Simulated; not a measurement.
Input for the program: R-CAM-B3LYP/def2-TZVPP on Cl2, 2S+1 = 1, a spin state set in the input, which need not be the lowest, a point of a bond scan (R = 1.990 Å).

Input:
```yaml
crystal:
  periodic: [false, false, false]
  atoms:
    - {symbol: Cl, position_ang: [0.00000000, 0.00000000, 0.00000000]}
    - {symbol: Cl, position_ang: [0.00000000, 0.00000000, 1.99014200]}
basis:
  gaussian:
    orbitals: def2-TZVPP
    pivot_positions_ang: [[0.00000000, 0.00000000, 0.00000000], [0.00000000, 0.00000000, 1.99014200]]
hamiltonian:
  xc: {name: CAM-B3LYP}
output: {forces: true, orbitals: {seedname: ./end}}
```

Output:

```
WARN dft: RAYON_NUM_THREADS=2 ignored (pool sized by the plan → 2); use --threads N
Functional definition: CAM-B3LYP
integrals: 0.02 GiB planned
626 factors; their error is unknown
integrals: 0.06 GiB planned
104 factors; integrals over basis functions are off by at most 1.8e-5 eV
mean field: 0.23 GiB planned
mean field evaluation 1: about -25045.5861 eV, gradient 1.2e1 eV
mean field evaluation 2: about -25045.7288 eV, gradient 8.3e0 eV
mean field evaluation 4: about -25045.8289 eV, gradient 2.4e-1 eV
mean field evaluation 8: about -25045.8735 eV, gradient 1.2e-3 eV
mean field -25045.87345749 eV, -920.4188728598 hartree, gradient 6.6e-6 eV, S^2 0.000000; 0 other end points of the search recorded, 0 dependent functions left out
the calculation of the forces begins
reference -25045.87355137 eV, -920.4188763101 hartree; 17, 17 occupied and 67, 67 virtual orbitals, 626 factors
Total energy: -25045.87355137 eV, -920.4188763101 hartree
Atom 0 at     0.000000     0.000000     0.000000 Å, force    -0.000000    -0.000000    -0.084659 eV/Å
Atom 1 at     0.000000     0.000000     1.990142 Å, force     0.000000     0.000000     0.084659 eV/Å
Dipole moment:    -0.000000    -0.000000    -0.000000 e Å
```

The calculation finished and met its thresholds.

Cost: roughly 1.3 core-seconds.
